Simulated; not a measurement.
A geometry optimisation was started from the structure below. CHO (intended: SMILES [CH]=O), positions of C1 and O2 exchanged.

```xyz
3

C      1.0341    -0.1732    -0.0009
O     -0.0293     0.3379     0.0254
H     -1.0048    -0.1647    -0.0245
```
Charge 0, spin multiplicity 2.

Question: Where does a relaxation with frozen-core CCSD(T)/def2-TZVP, unrestricted take it?

Answer: After 8 energy evaluations the energy has fallen by 9.50 kcal/mol and it keeps the bonding that the shown geometry already has, which is not the intended one. The end point (Cs): minimum.

Final geometry:
Bond lengths (Å): C1–O2 1.281, O2–H3 0.984; angles (°): C1–O2–H3 112.7.

Another start of this set ends 42.1 kcal/mol lower at this level (the intended structure, SMILES [CH]=O; Cs). At the end point <S²> of the reference = 0.76. Bonds are judged by distance (1.2 times the sum of covalent radii, 1.32 for bridging hydrogen, 1.5 where pieces are held stiffly; atoms across a flat four-ring of two O, N, S or halogen bridges, and doubly bridged s-block atoms, are not joined).
